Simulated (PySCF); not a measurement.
A PySCF script (with the pyscf-properties extension) for the NMR shieldings of `O=[P@H]1C=CCC1`, C$_{4}$H$_{7}$OP, on a GFN2-xTB, normal-mode sample at 300 K geometry:

```python
import basis_set_exchange as bse
import numpy as np
from pyscf import gto, dft
from pyscf.prop import nmr

atoms = """
O    -2.537612   -1.015894   -0.252264
P    -1.277619   -0.576520    0.338286
C     0.253259   -1.475741   -0.052573
C     1.272309   -0.593154   -0.184813
C     0.900771    0.868372   -0.035181
C    -0.644813    0.962655   -0.295391
H    -1.309573   -0.645601    1.672739
H     0.299788   -2.546695   -0.240059
H     2.309831   -0.807049   -0.242706
H     1.057584    1.334270    0.968147
H     1.500290    1.543433   -0.688485
H    -0.894854    1.203875   -1.323812
H    -1.079001    1.803580    0.264845
"""
names = dict.fromkeys(["O", "P", "C", "H"], "pcSseg-1")
basis = {el: gto.basis.parse(bse.get_basis(n, elements=[el], fmt="nwchem")) for el, n in names.items()}
mol = gto.M(atom=atoms, basis=basis, charge=0, verbose=0)
mf = dft.RKS(mol, xc="PBE0")
mf.grids.level = 2
mf.grids.alignment = dft.numint.BLKSIZE   # the property module wants whole blocks of grid points
mf.conv_tol = 1e-9
mf.kernel()

calc = nmr.RKS(mf)   # GIAO
C = mf.mo_coeff
Co = C[:, mf.mo_occ > 0]
resp = mf.gen_response(singlet=True, hermi=2)
def vind(x):   # induced exchange potential for any number of trial vectors
    d = np.einsum("pi,xij,qj->xpq", C, 2 * x.reshape(-1, C.shape[1], Co.shape[1]), Co, optimize=True)
    return np.einsum("xpq,pi,qj->xij", resp(d - d.transpose(0, 2, 1)), C, Co, optimize=True).ravel()
mo1, _ = nmr.rhf.solve_mo1(calc, with_cphf=vind)
sigma = calc.kernel(mo1)
for i, s in enumerate(sigma):   # ppm
    w = np.linalg.eigvalsh((s + s.T) / 2)
    print("%2d %-2s iso %8.1f  s11 %8.1f  s22 %8.1f  s33 %8.1f" % (i, mol.atom_pure_symbol(i), w.mean(), *w))
```

**Question.** What are the results?

**Answer.** 
```
 0 O  iso    244.0  s11    118.6  s22    285.9  s33    327.4
 1 P  iso    309.4  s11    162.7  s22    271.6  s33    494.1
 2 C  iso     37.8  s11    -70.3  s22     37.0  s33    146.8
 3 C  iso     30.0  s11    -91.4  s22     22.1  s33    159.4
 4 C  iso    153.4  s11    136.5  s22    144.6  s33    179.0
 5 C  iso    159.3  s11    133.3  s22    163.0  s33    181.7
 6 H  iso     23.9  s11     20.1  s22     22.9  s33     28.6
 7 H  iso     24.6  s11     22.7  s22     25.0  s33     26.0
 8 H  iso     25.0  s11     22.8  s22     25.4  s33     26.8
 9 H  iso     28.7  s11     24.3  s22     27.2  s33     34.5
10 H  iso     28.7  s11     24.4  s22     26.9  s33     34.9
11 H  iso     29.7  s11     25.7  s22     27.4  s33     35.9
12 H  iso     29.7  s11     26.1  s22     27.8  s33     35.2
```

These numbers come from an equivalent density-fitted implementation of the same equations, which agrees with the script to about 0.01 ppm for H and up to a few tenths of a ppm for heavy atoms, so last digits may differ.

The geometry is no minimum: GFN2-xTB, normal-mode sample at 300 K.

Size and cost of the density-fitted run: 144 basis functions, 13 s wall time on 1 thread of an Arm Neoverse V2, shared host; peak memory 0.7 GiB.
